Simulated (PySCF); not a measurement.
PySCF was given this input:
```python
from pyscf import gto, scf, mp

mol = gto.Mole()
mol.atom = '''
    C     0.000000    0.000000    0.000000
    H     1.080145   -0.221601    0.001602
    H    -0.731980   -0.824630   -0.003806
    H    -0.348166    1.046231    0.002204
'''
mol.basis = 'def2-svp'
mol.charge = 2
mol.spin = 3
mol.verbose = 4
mol.build()

mf = scf.UHF(mol)
mf.kernel()

pt = mp.MP2(mf)
pt.kernel()
print('E(MP2) = %.10f' % pt.e_tot)
```

What does this run give for the SCF-reference <S^2>, number of basis functions, MP2 correlation energy, nuclear repulsion energy, SCF-reference HOMO energy?


* **SCF-reference <S^2>**: 3.753
* **number of basis functions**: 29
* **MP2 correlation energy**: -0.0737 Eh
* **nuclear repulsion energy**: 9.4697 Eh
* **SCF-reference HOMO energy**: -33.05 eV

These values belong to the state on which the SCF converged, which isn't shown to be the lowest.
